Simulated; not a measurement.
System: hcp Tl. Method: PBE (PAW).

Settings: plane-wave cutoff 520 eV, 18×18×10 k mesh (along the axes of the cell as run), Fermi–Dirac smearing 0.05 eV, scalar-relativistic PAW data made under PBE.

Properties against volume:

Shape and atoms are relaxed at each volume.

```csv
V (Å³/atom),P (GPa),c (Å),a (Å)
30.162,1.21,5.590,3.530
30.790,0.57,5.619,3.557
31.418,0.01,5.646,3.585
32.047,-0.48,5.671,3.612
32.675,-0.91,5.695,3.640
```

Note: PBE overestimates the volume of hcp thallium, so the cell at zero pressure is clearly larger than the measured one.

The program is a first-principles code.
